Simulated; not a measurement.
# C₂H₂ClN: an energy map over bond length N1–C2 and bond length C2–C3

How does the energy of C₂H₂ClN, SMILES N=C=CCl change over two coordinates at once? A grid of runs gives the map.

Computed with an electronic-structure code. Level: RKS CAM-B3LYP-D4/def2-TZVP.

## (1) Starting geometry

SMILES `N=C=CCl`, 6 atoms, charge 0, spin multiplicity 1.

Atoms are counted from 1 here; the program's logs count them from 0.

Bond lengths: N1–C2 1.235 Å, N1–H5 1.036 Å, C2–C3 1.328 Å, C3–Cl4 1.744 Å, C3–H6 1.099 Å. Angles: C2–N1–H5 115.6°, N1–C2–C3 172.8°, C2–C3–Cl4 121.6°, C2–C3–H6 121.8°, Cl4–C3–H6 116.6°.

Geometry (Å):

```tsv
atom	x (Å)	y (Å)	z (Å)
N1	1.1699	0.2314	-1.1837
C2	0.3478	0.1250	-0.2682
C3	-0.4068	-0.0310	0.8129
Cl4	-1.1654	-1.5564	1.1871
H5	0.7855	0.5266	-2.0994
H6	-0.6049	0.7996	1.5051
```

This geometry comes from a loose relaxation at PBE in a small basis, which is not shown.

## (2) Relaxing the molecule

input.yaml

```yaml
crystal:
  periodic: [false, false, false]
  atoms:
    - { symbol: "N", position_ang: [1.169871, 0.231393, -1.183712] }
    - { symbol: C, position_ang: [0.34776, 0.124964, -0.268207] }
    - { symbol: C, position_ang: [-0.40678, -0.03098, 0.812934] }
    - { symbol: Cl, position_ang: [-1.165435, -1.556424, 1.187081] }
    - { symbol: H, position_ang: [0.785499, 0.526581, -2.099375] }
    - { symbol: H, position_ang: [-0.604934, 0.799577, 1.505078] }
basis:
  gaussian: { orbitals: def2-TZVP }
hamiltonian:
  xc: { name: CAM-B3LYP }
  dispersion: d4
output:
  forces: true
relax:
  f_tol: 0.003
  max_steps: 120
```

Run with:

```console
> dft run input.yaml --threads 1 --pin off --max-ram 2560MiB --backend cpu --events-out ev --progress --plain --runs-dir out
```

The log of the run, shortened:

```text
Warning: RAYON_NUM_THREADS=1 ignored (pool sized by the plan → 1); use --threads N
[...]
Functional definition: CAM-B3LYP
[...]
866 factors; their error is unknown
231 factors; integrals over basis functions are off by at most 5.1e-6 eV
[...]
mean field -16117.65197286 eV, -592.3127850659 hartree, gradient 5.2e-5 eV, S^2 0.000000; 0 other end points of the search recorded, 0 dependent functions left out
[...]
reference -16117.65208325 eV, -592.3127891224 hartree; 19, 19 occupied and 123, 123 virtual orbitals, 866 factors
relax step   1: F+E_penalty+E_count = -16117.74197449 eV  Δ(F+E_penalty+E_count) = +0.000e0 eV  max|allowed force component| = 1.375e0 eV/Å  Δτ_max = 0.0000 Å  (30 SCF iters, accepted)
[...]
relax step   4: F+E_penalty+E_count = -16117.79701181 eV  Δ(F+E_penalty+E_count) = -2.800e-3 eV  max|allowed force component| = 1.265e-1 eV/Å  Δτ_max = 0.0278 Å  (36 SCF iters, accepted)
[...]
relax step   7: F+E_penalty+E_count = -16117.79968824 eV  Δ(F+E_penalty+E_count) = -2.474e-4 eV  max|allowed force component| = 5.348e-2 eV/Å  Δτ_max = 0.0039 Å  (37 SCF iters, accepted)
[...]
relax step  10: F+E_penalty+E_count = -16117.79982119 eV  Δ(F+E_penalty+E_count) = -8.154e-5 eV  max|allowed force component| = 1.094e-2 eV/Å  Δτ_max = 0.0051 Å  (37 SCF iters, accepted)
[...]
relax step  13: F+E_penalty+E_count = -16117.79982100 eV  Δ(F+E_penalty+E_count) = +8.635e-6 eV  max|allowed force component| = 8.992e-3 eV/Å  Δτ_max = 0.0016 Å  (37 SCF iters, rejected (line search))
[...]
relax step  14: F+E_penalty+E_count = -16117.79983207 eV  Δ(F+E_penalty+E_count) = -2.436e-6 eV  max|allowed force component| = 3.043e-3 eV/Å  Δτ_max = 0.0008 Å  (37 SCF iters, accepted)
[...]
relax step  15: F+E_penalty+E_count = -16117.79983218 eV  Δ(F+E_penalty+E_count) = -1.066e-7 eV  max|allowed force component| = 2.079e-3 eV/Å  Δτ_max = 0.0003 Å  (37 SCF iters, accepted)
866 factors; their error is unknown
231 factors; integrals over basis functions are off by at most 4.8e-6 eV
[...]
mean field -16117.70896236 eV, -592.3148793910 hartree, gradient 1.6e-5 eV, S^2 0.000000; 1 other end points of the search recorded, 0 dependent functions left out
[...]
reference -16117.70907231 eV, -592.3148834318 hartree; 19, 19 occupied and 123, 123 virtual orbitals, 866 factors
Total energy: -16117.79994213 eV, -592.3182228362 hartree
Atom 0 at     1.147470     0.231883    -1.166067 Å, force    -0.000096    -0.001009    -0.000229 eV/Å
Atom 1 at     0.354909     0.119601    -0.253802 Å, force    -0.000164    -0.001168    -0.000858 eV/Å
Atom 2 at    -0.399324    -0.025008     0.798931 Å, force     0.000761     0.002079     0.000005 eV/Å
Atom 3 at    -1.151706    -1.539053     1.165884 Å, force     0.000452    -0.000053    -0.000171 eV/Å
Atom 4 at     0.768218     0.517273    -2.066702 Å, force     0.000111     0.000654     0.000444 eV/Å
Atom 5 at    -0.593586     0.790415     1.475556 Å, force    -0.001063    -0.000504     0.000808 eV/Å
Dipole moment:    -0.135490     0.321745    -0.209655 e Å
```

Wall time 2.3 min (1 thread of Arm Neoverse N1, shared host); peak memory 0.28 GiB.

Step by step: (the energy doesn't fall at every step)

```tsv
step	energy from step 1 (eV)	largest force component (eV/Å)
1	0.0000	1.3754
2	-0.0522	0.3585
3	0.0034	0.8076
4	-0.0550	0.1265
5	-0.0550	0.1578
6	-0.0575	0.0842
7	-0.0577	0.0535
8	-0.0578	0.0303
9	-0.0575	0.0828
10	-0.0578	0.0109
11	-0.0578	0.0296
12	-0.0579	0.0052
13	-0.0578	0.0090
14	-0.0579	0.0030
15	-0.0579	0.0021
```

Close pairs (by a distance rule), those that changed most:

```tsv
bond	before (Å)	after (Å)	change (Å)
C2–C3	1.328	1.303	-0.025
C3–H6	1.099	1.077	-0.022
N1–C2	1.235	1.214	-0.021
N1–H5	1.036	1.018	-0.018
C3–Cl4	1.744	1.730	-0.014
```

## (3) Setting up the map

The axes are (1) bond length N1–C2: 15 values from 1.044 to 1.699 Å; (2) bond length C2–C3: 15 values from 1.121 to 1.824 Å.

Nothing else is relaxed (all other coordinates rigid). Energies count from the relaxed molecule at the same level. Points are written as (first, second).

Below, 3 of the grid's runs; all are launched alike.

## (4) Point (1.231 Å, 1.322 Å)

input.yaml

```yaml
crystal:
  periodic: [false, false, false]
  atoms:
    - { symbol: "N", position_ang: [1.14747, 0.231883, -1.166067] }
    - { symbol: C, position_ang: [0.34359, 0.117997, -0.240773] }
    - { symbol: C, position_ang: [-0.421592, -0.028711, 0.827242] }
    - { symbol: Cl, position_ang: [-1.173974, -1.542756, 1.194195] }
    - { symbol: H, position_ang: [0.768218, 0.517273, -2.066702] }
    - { symbol: H, position_ang: [-0.615854, 0.786712, 1.503867] }
basis:
  gaussian: { orbitals: def2-TZVP }
hamiltonian:
  xc: { name: CAM-B3LYP }
  dispersion: d4
output:
  forces: true
```

Run with:

```console
> dft run input.yaml --threads 1 --pin off --max-ram 2560MiB --backend cpu --events-out ev --progress --plain --runs-dir out
```

The log of the run, shortened:

```text
Warning: RAYON_NUM_THREADS=1 ignored (pool sized by the plan → 1); use --threads N
[...]
[... 1 set-up line as earlier in the session ...]
[...]
866 factors; their error is unknown
203 factors; integrals over basis functions are off by at most 1.6e-5 eV
[...]
mean field -16117.68439842 eV, -592.3139766829 hartree, gradient 5.0e-5 eV, S^2 0.000000; 0 other end points of the search recorded, 0 dependent functions left out
[...]
reference -16117.68450873 eV, -592.3139807368 hartree; 19, 19 occupied and 123, 123 virtual orbitals, 866 factors
Total energy: -16117.77487870 eV, -592.3173017718 hartree
Atom 0 at     1.147470     0.231883    -1.166067 Å, force    -0.868059    -0.164353     1.150035 eV/Å
Atom 1 at     0.343590     0.117997    -0.240773 Å, force     0.209685     0.031026    -0.199515 eV/Å
Atom 2 at    -0.421592    -0.028711     0.827242 Å, force     0.673656     0.082590    -0.934699 eV/Å
Atom 3 at    -1.173974    -1.542756     1.194195 Å, force     0.029497     0.037896    -0.023150 eV/Å
Atom 4 at     0.768218     0.517273    -2.066702 Å, force    -0.061357     0.003652     0.027571 eV/Å
Atom 5 at    -0.615854     0.786712     1.503867 Å, force     0.016579     0.009189    -0.020241 eV/Å
Dipole moment:    -0.142606     0.316474    -0.201154 e Å
```

Run time: 8.1 s. Hardware: 1 thread of Arm Neoverse N1, shared host; peak memory 0.25 GiB.

On the map this point reads 0.6 kcal/mol.

## (5) The run at (1.044 Å, 1.472 Å)

input.yaml

```yaml
crystal:
  periodic: [false, false, false]
  atoms:
    - { symbol: "N", position_ang: [1.14747, 0.231883, -1.166067] }
    - { symbol: C, position_ang: [0.465707, 0.135297, -0.381334] }
    - { symbol: C, position_ang: [-0.386297, -0.028057, 0.807863] }
    - { symbol: Cl, position_ang: [-1.138679, -1.542102, 1.174817] }
    - { symbol: H, position_ang: [0.768218, 0.517273, -2.066702] }
    - { symbol: H, position_ang: [-0.580558, 0.787366, 1.484488] }
basis:
  gaussian: { orbitals: def2-TZVP }
hamiltonian:
  xc: { name: CAM-B3LYP }
  dispersion: d4
output:
  forces: true
```

Run with:

```console
> dft run input.yaml --threads 1 --pin off --max-ram 2560MiB --backend cpu --events-out ev --progress --plain --runs-dir out
```

The log of the run, shortened:

```text
Warning: RAYON_NUM_THREADS=1 ignored (pool sized by the plan → 1); use --threads N
[...]
[... 1 set-up line as earlier in the session ...]
[...]
866 factors; their error is unknown
203 factors; integrals over basis functions are off by at most 1.8e-5 eV
[...]
mean field -16115.33076730 eV, -592.2274823347 hartree, gradient 3.6e-5 eV, S^2 0.000000; 0 other end points of the search recorded, 0 dependent functions left out
[...]
reference -16115.33087681 eV, -592.2274863592 hartree; 19, 19 occupied and 123, 123 virtual orbitals, 866 factors
Total energy: -16115.42134202 eV, -592.2308108941 hartree
Atom 0 at     1.147470     0.231883    -1.166067 Å, force    14.794818     2.540384   -18.811812 eV/Å
Atom 1 at     0.465707     0.135297    -0.381334 Å, force   -19.039485    -3.301149    24.359395 eV/Å
Atom 2 at    -0.386297    -0.028057     0.807863 Å, force     3.182977     0.580226    -4.446228 eV/Å
Atom 3 at    -1.138679    -1.542102     1.174817 Å, force     0.157551     0.106098    -0.230863 eV/Å
Atom 4 at     0.768218     0.517273    -2.066702 Å, force     0.750450     0.031237    -0.594480 eV/Å
Atom 5 at    -0.580558     0.787366     1.484488 Å, force     0.153688     0.043204    -0.276011 eV/Å
Dipole moment:     0.082566     0.383612    -0.482787 e Å
```

It took 7.4 s on 1 thread of Arm Neoverse N1, shared host; peak memory 0.25 GiB.

That is 55 kcal/mol from the zero.

## (6) The run at (1.137 Å, 1.422 Å)

input.yaml

```yaml
crystal:
  periodic: [false, false, false]
  atoms:
    - { symbol: "N", position_ang: [1.14747, 0.231883, -1.166067] }
    - { symbol: C, position_ang: [0.404975, 0.126694, -0.311429] }
    - { symbol: C, position_ang: [-0.418088, -0.031112, 0.837374] }
    - { symbol: Cl, position_ang: [-1.17047, -1.545157, 1.204327] }
    - { symbol: H, position_ang: [0.768218, 0.517273, -2.066702] }
    - { symbol: H, position_ang: [-0.61235, 0.784311, 1.513999] }
basis:
  gaussian: { orbitals: def2-TZVP }
hamiltonian:
  xc: { name: CAM-B3LYP }
  dispersion: d4
output:
  forces: true
```

Run with:

```console
> dft run input.yaml --threads 1 --pin off --max-ram 2560MiB --backend cpu --events-out ev --progress --plain --runs-dir out
```

The log of the run, shortened:

```text
Warning: RAYON_NUM_THREADS=1 ignored (pool sized by the plan → 1); use --threads N
[...]
[... 1 set-up line as earlier in the session ...]
[...]
866 factors; their error is unknown
203 factors; integrals over basis functions are off by at most 1.8e-5 eV
[...]
mean field -16117.07876189 eV, -592.2917199511 hartree, gradient 2.1e-5 eV, S^2 0.000000; 0 other end points of the search recorded, 0 dependent functions left out
[...]
reference -16117.07887189 eV, -592.2917239937 hartree; 19, 19 occupied and 123, 123 virtual orbitals, 866 factors
Total energy: -16117.16892452 eV, -592.2950333666 hartree
Atom 0 at     1.147470     0.231883    -1.166067 Å, force     4.594680     0.831971    -6.029755 eV/Å
Atom 1 at     0.404975     0.126694    -0.311429 Å, force    -7.938714    -1.444568    10.495524 eV/Å
Atom 2 at    -0.418088    -0.031112     0.837374 Å, force     2.754709     0.443404    -3.858618 eV/Å
Atom 3 at    -1.170470    -1.545157     1.204327 Å, force     0.135703     0.125544    -0.161576 eV/Å
Atom 4 at     0.768218     0.517273    -2.066702 Å, force     0.343115     0.012906    -0.263432 eV/Å
Atom 5 at    -0.612350     0.784311     1.513999 Å, force     0.110508     0.030743    -0.182142 eV/Å
Dipole moment:    -0.028990     0.347596    -0.343188 e Å
```

Wall time 8.2 s (1 thread of Arm Neoverse N1, shared host); peak memory 0.25 GiB.

On the map this point reads 15 kcal/mol.

## (7) The map

225 points were computed. Energies in kcal/mol, from the relaxed molecule at the same level:

```csv
"bond length C2–C3 (Å) ↓, bond length N1–C2 (Å) →",1.044,1.091,1.137,1.184,1.231,1.278,1.325,1.371,1.418,1.465,1.512,1.559,1.606,1.652,1.699
1.824,117,97,87,83,84,89,96,106,116,128,139,151,163,174,185
1.774,108,88,77,73,74,79,86,96,106,118,129,141,153,164,175
1.724,99,79,68,63,64,69,76,85,96,107,119,131,142,154,165
1.674,90,69,58,53,54,59,66,75,85,97,108,120,132,143,154
1.623,80,59,48,43,44,48,55,64,75,86,98,109,121,132,143
1.573,71,50,39,34,34,38,45,54,64,76,87,99,111,122,133
1.523,63,41,30,25,25,29,36,44,55,66,77,89,101,112,123
1.472,55,33,21,16,16,20,27,35,46,57,68,80,92,103,114
1.422,49,27,15,9,9,13,19,28,38,49,60,72,84,95,106
1.372,44,22,10,4,3,7,14,22,32,43,54,66,78,89,100
1.322,42,20,7,1,1,4,10,19,29,39,51,62,74,85,96
1.271,44,21,8,2,1,4,10,19,28,39,50,62,73,85,96
1.221,50,27,14,7,6,9,15,23,33,43,54,66,77,88,100
1.171,62,39,25,18,17,20,25,33,43,53,64,76,87,98,109
1.121,82,58,44,37,35,38,44,51,60,71,82,93,104,115,126
```

The largest force on an atom (eV/Å) at each point:

| bond length C2–C3 (Å) ↓, bond length N1–C2 (Å) → | 1.044 | 1.091 | 1.137 | 1.184 | 1.231 | 1.278 | 1.325 | 1.371 | 1.418 | 1.465 | 1.512 | 1.559 | 1.606 | 1.652 | 1.699 |
| --- | --- | --- | --- | --- | --- | --- | --- | --- | --- | --- | --- | --- | --- | --- | --- |
| 1.824 | 31.0 | 21.5 | 14.5 | 9.2 | 6.4 | 6.6 | 7.8 | 9.1 | 9.8 | 10.2 | 10.3 | 10.2 | 9.9 | 9.5 | 9.0 |
| 1.774 | 31.5 | 22.0 | 14.9 | 9.6 | 6.9 | 7.0 | 7.7 | 9.0 | 9.7 | 10.1 | 10.2 | 10.1 | 9.8 | 9.5 | 9.0 |
| 1.724 | 31.9 | 22.3 | 15.3 | 9.9 | 7.2 | 7.4 | 7.6 | 8.9 | 9.7 | 10.1 | 10.2 | 10.1 | 9.8 | 9.5 | 9.0 |
| 1.674 | 32.1 | 22.6 | 15.5 | 10.2 | 7.5 | 7.6 | 7.7 | 8.8 | 9.6 | 10.0 | 10.1 | 10.1 | 9.8 | 9.5 | 9.0 |
| 1.623 | 32.2 | 22.7 | 15.6 | 10.2 | 7.5 | 7.6 | 7.7 | 8.7 | 9.5 | 9.9 | 10.1 | 10.0 | 9.8 | 9.5 | 9.0 |
| 1.573 | 32.1 | 22.6 | 15.5 | 10.1 | 7.4 | 7.5 | 7.6 | 8.6 | 9.4 | 9.9 | 10.1 | 10.0 | 9.8 | 9.5 | 9.0 |
| 1.523 | 31.8 | 22.2 | 15.1 | 9.6 | 7.0 | 7.1 | 7.2 | 8.5 | 9.3 | 9.8 | 10.0 | 10.0 | 9.8 | 9.5 | 9.0 |
| 1.472 | 31.1 | 21.5 | 14.4 | 8.9 | 6.3 | 6.4 | 7.0 | 8.4 | 9.3 | 9.8 | 10.0 | 10.0 | 9.8 | 9.5 | 9.1 |
| 1.422 | 30.0 | 20.4 | 13.2 | 7.8 | 5.1 | 5.3 | 6.9 | 8.2 | 9.2 | 9.7 | 9.9 | 9.9 | 9.7 | 9.5 | 9.1 |
| 1.372 | 28.4 | 18.7 | 11.6 | 6.1 | 3.5 | 4.6 | 6.7 | 8.1 | 9.1 | 9.6 | 9.9 | 9.9 | 9.7 | 9.4 | 9.0 |
| 1.322 | 26.1 | 16.5 | 9.3 | 3.8 | 1.5 | 4.4 | 6.6 | 8.0 | 9.0 | 9.5 | 9.8 | 9.8 | 9.7 | 9.4 | 9.0 |
| 1.271 | 25.4 | 15.6 | 8.4 | 2.9 | 3.5 | 6.5 | 8.7 | 10.1 | 11.2 | 11.8 | 12.1 | 12.1 | 12.0 | 11.7 | 11.4 |
| 1.221 | 25.7 | 16.0 | 8.7 | 6.6 | 7.7 | 10.8 | 12.9 | 14.4 | 15.4 | 16.0 | 16.3 | 16.4 | 16.3 | 16.0 | 15.7 |
| 1.171 | 26.1 | 16.3 | 12.5 | 12.2 | 13.3 | 16.4 | 18.5 | 20.0 | 21.0 | 21.7 | 22.0 | 22.0 | 21.9 | 21.7 | 21.3 |
| 1.121 | 26.5 | 20.3 | 19.9 | 19.6 | 20.7 | 23.7 | 25.9 | 27.4 | 28.4 | 29.1 | 29.4 | 29.4 | 29.3 | 29.1 | 28.7 |

## (8) Summary of results

| quantity | value |
| --- | --- |
| lowest point | (1.231 Å, 1.322 Å), 0.6 kcal/mol |
| highest computed point | (1.699 Å, 1.824 Å), 185 kcal/mol above the lowest |
| largest force on an atom (eV/Å) | 1.5 at (1.231 Å, 1.322 Å) to 32.2 at (1.044 Å, 1.623 Å); 1.5 at the lowest point |
| time for the whole task | 32 min on 1 thread, shared host |

**Reading.** The lowest computed point is at (1.231 Å, 1.322 Å), 0.6 kcal/mol from the relaxed molecule at the same level. No other kind of well shows on this grid. The highest computed point, (1.699 Å, 1.824 Å), lies 185 kcal/mol above the lowest. Round the minimum the two coordinates are nearly uncoupled.
